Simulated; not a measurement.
Species: CH$_{7}$OSi$_{2}$, net charge 0, doublet state. It need not be the lowest isomer of its formula. 
Geometry from a B3LYP-D3(BJ)/def2-TZVP optimisation:
```xyz
11

C      2.4777     0.0285     0.4953
Si     1.0102    -0.2969    -0.6240
O     -0.3673     0.0048     0.2281
Si    -1.9980     0.1694     0.2105
H      2.4434     1.0577     0.8647
H      2.4773    -0.6442     1.3539
H      3.4119    -0.1116    -0.0520
H      1.0417     0.6111    -1.8125
H     -2.6387    -1.1210    -0.1340
H     -2.3997     1.1902    -0.7859
H     -2.4346     0.5940     1.5579
```
Charge 0, spin multiplicity 2.


Property: enthalpy of formation at 298 K (from the atomisation energy, B3LYP-D3(BJ)/def2-TZVP harmonic zero-point and thermal terms from the program, and the atoms' enthalpies of formation in the G2/97 table, which holds older values for B and Si; no spin-orbit terms, and no core term in the frozen-core levels), in eV. Cores are frozen in the correlated levels unless marked. UHF or UKS for open shells. Spin-orbit coupling is left out. Non-relativistic. The coupled-cluster limit lacks core correlation, which all-electron functionals hold. CBS marks a two-point X^-3 extrapolation of the correlation energy; Hartree-Fock from the larger set.

| level | program | enthalpy of formation at 298 K (eV) |
|---|---|---|
| HF/cc-pV(T+d)Z | unnamed code | 6.79 |
| PBE/def2-TZVPD | unnamed code | -2.28 |
| BLYP-D3(BJ)/def2-TZVPD | unnamed code + dftd3 | -2.25 |
| BLYP-D4/def2-TZVPD | unnamed code + dftd4 | -2.26 |

Question: What does CCSD(T)/CBS(cc-pV(T+d)Z,cc-pV(Q+d)Z) give?

Answer: -2.68 eV, so BLYP-D4/def2-TZVPD differs from it by 0.42 eV.
